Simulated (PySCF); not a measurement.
**One shape, several levels: C3H8O2 (2-methoxyethanol)**

Aim: a comparison of 4 runs (HF/STO-3G, HF/3-21G, B3LYP/6-31G*, SCS-MP2/def2-SVP) of C3H8O2 (2-methoxyethanol). The job is set up through a Python script.

The calculation is run with PySCF 2.14.0.

1 further run of the same task is left out (set aside as unsound or not needed).

### 1 Starting point

The species is C3H8O2 (13 atoms), meant as a singlet with charge 0. As SMILES, `COCCO`. The shape is that of a PBE0-D4/def2-TZVP optimisation. This is a higher conformer, about 14 kJ/mol above the lowest found by a separate search.

Bond lengths: C1–O2 1.400 Å, O2–C3 1.400 Å, C3–C4 1.514 Å, C4–O5 1.410 Å, C1–H6 1.090 Å, C1–H7 1.099 Å, C1–H8 1.099 Å, C3–H9 1.104 Å, C3–H10 1.100 Å, C4–H11 1.097 Å, C4–H12 1.092 Å, O5–H13 0.960 Å. Some angles: C1–O2–C3 112.6°, O2–C3–C4 108.4°, C3–C4–O5 111.7°, O2–C1–H6 107.6°, O2–C1–H7 111.5°, O2–C1–H8 111.5°, O2–C3–H9 110.5°, O2–C3–H10 111.2°, C4–C3–H9 109.9°, C4–C3–H10 109.6°.

### 2 The energy at HF/STO-3G (run 1)

Input file calc.py:

```python
from pyscf import gto

molecule = gto.M(
    atom='''
C    1.500200   1.121600   0.970800
O    0.162300   0.848100   0.662000
C    0.024000  -0.208700  -0.245700
C   -1.449900  -0.403900  -0.532700
O   -1.668200  -1.449700  -1.452500
H    1.513200   1.951300   1.677800
H    1.992500   0.253600   1.431600
H    2.070300   1.406800   0.075800
H    0.451300  -1.136400   0.173800
H    0.558800   0.001400  -1.184200
H   -1.986600  -0.567200   0.410500
H   -1.854700   0.501700  -0.988300
H   -1.427800  -2.279900  -1.033700
''',
    basis='sto-3g',
    max_memory=1860,
    charge=0,
    verbose=3,
)

mf = molecule.RHF()
mf.conv_tol = 1e-10
mf.kernel()
if not mf.converged:
    mf = mf.newton().run(mf.mo_coeff, mf.mo_occ)

energy = mf.e_tot
print('Final energy', energy)
```

Launch:

```bash
OMP_NUM_THREADS=1 python calc.py
```

What it wrote:

```text
converged SCF energy = -264.536914980614
Final energy -264.536914980614
```

It took 0.95 s on 1 thread of Intel Xeon at 2.70GHz, shared host; peak memory 0.12 GiB.

### 3 A single-point energy at HF/3-21G (run 2)

Input file geometry.xyz:

```xyz
13
C3H8O2
C      1.500200     1.121600     0.970800
O      0.162300     0.848100     0.662000
C      0.024000    -0.208700    -0.245700
C     -1.449900    -0.403900    -0.532700
O     -1.668200    -1.449700    -1.452500
H      1.513200     1.951300     1.677800
H      1.992500     0.253600     1.431600
H      2.070300     1.406800     0.075800
H      0.451300    -1.136400     0.173800
H      0.558800     0.001400    -1.184200
H     -1.986600    -0.567200     0.410500
H     -1.854700     0.501700    -0.988300
H     -1.427800    -2.279900    -1.033700
```

Input file input.py:

```python
from pyscf import gto, scf

molecule = gto.M(
    atom='geometry.xyz',
    max_memory=1860,
    verbose=4,
    basis='3-21g',
)

mf = scf.RHF(molecule)
mf.conv_tol = 1e-10
mf.kernel()
if not mf.converged:
    mf = mf.newton().run(mf.mo_coeff, mf.mo_occ)

energy = mf.e_tot
print('Final energy', energy)
```

Launch:

```bash
OMP_NUM_THREADS=1 python input.py
```

What it wrote:

```text
PySCF version 2.14.0

[... 67 lines left out ...]
converged SCF energy = -266.462702986795
Final energy -266.4627029867951
```

Wall time 1.1 s (1 thread of Intel Xeon at 2.70GHz, shared host); peak memory 0.11 GiB.

Run 3 isn't shown in full; the table further down has it.

### 4 The energy at SCS-MP2/def2-SVP (run 4)

Input file job.py:

```python
from pyscf import gto, mp

system = gto.M(
    atom='''
C      2.834967     2.119517     1.834546
O      0.306703     1.602677     1.250999
C      0.045353    -0.394386    -0.464306
C     -2.739914    -0.763260    -1.006657
O     -3.152441    -2.739536    -2.744827
H      2.859534     3.687423     3.170582
H      3.765279     0.479235     2.705332
H      3.912300     2.658467     0.143241
H      0.852833    -2.147485     0.328434
H      1.055979     0.002646    -2.237814
H     -3.754130    -1.071853     0.775733
H     -3.504875     0.948076    -1.867616
H     -2.698151    -4.308387    -1.953410
''',
    spin=0,
    max_memory=1860,
    verbose=4,
    basis='def2-svp',
    unit='bohr',
)

mf = system.RHF()
mf.conv_tol = 1e-10
mf.kernel()
if not mf.converged:
    mf = mf.newton().run(mf.mo_coeff, mf.mo_occ)

pt = mp.MP2(mf, frozen=5).run()
e_final = mf.e_tot + 1.2 * pt.e_corr_os + pt.e_corr_ss / 3
print(f'total energy: {e_final:.8f} hartree')
```

Launch:

```bash
OMP_NUM_THREADS=1 python job.py
```

What it wrote:

```text
PySCF version 2.14.0

[... 69 lines left out ...]
converged SCF energy = -267.755292821509
[... 1 line left out ...]
******** <class 'pyscf.mp.mp2.RMP2'> ********
nocc = 16, nmo = 105
frozen orbitals 5
E(RMP2) = -268.550452720582  E_corr = -0.795159899072458
E(SCS-RMP2) = -268.543444699673  E_corr = -0.788151878164245
E_corr(same-spin) = -0.191584616218505
E_corr(oppo-spin) = -0.603575282853953
total energy: -268.54344470 hartree
```

It took 3.9 s on 1 thread of Intel Xeon at 2.70GHz, shared host; peak memory 0.34 GiB.

### 5 The series

| run | level | integration grid | frozen core orbitals | energy (Eh) | dipole moment (D) of the reference | HOMO energy (eV) | LUMO energy (eV) | wall time |
| --- | --- | --- | --- | --- | --- | --- | --- | --- |
| 1 | HF/STO-3G | – | – | -264.536915 | 1.88 | -9.18 | 14.28 | 0.95 s |
| 2 | HF/3-21G | – | – | -266.462703 | 2.62 | -11.32 | 6.96 | 1.1 s |
| 3 | B3LYP/6-31G* (spherical functions) | 5 | – | -269.540988 | 2.02 | -7.00 | 1.94 | 27 s |
| 4 | SCS-MP2/def2-SVP | – | 5 | -268.543445 | 2.34 | -11.64 | 4.67 | 3.9 s |

### 6 Outcome

| quantity | value |
| --- | --- |
| run 4: total energy | -268.54344 Eh |
| run 4: dipole moment (Hartree–Fock density) | 2.34 D |
| run 4: HOMO energy (Hartree–Fock orbitals) | -11.64 eV |
| run 4: LUMO energy (Hartree–Fock orbitals) | 4.67 eV |
| run 4: HOMO–LUMO gap (Hartree–Fock orbitals) | 16.31 eV |
| run 4: correlation energy (5 core orbitals frozen) | -788.2 mEh |

**Reading.** Over runs 1, 2, 3 the dipole moment (its size) runs from 1.88 D (HF/STO-3G) to 2.62 D (HF/3-21G). Over runs 1, 2, 3 the HOMO–LUMO gap runs from 8.94 eV (B3LYP/6-31G*) to 23.46 eV (HF/STO-3G). The two ends differ in method and basis. In run 1 the basis is minimal, so the values are rough. All runs together took 33 s, the longest 27 s.
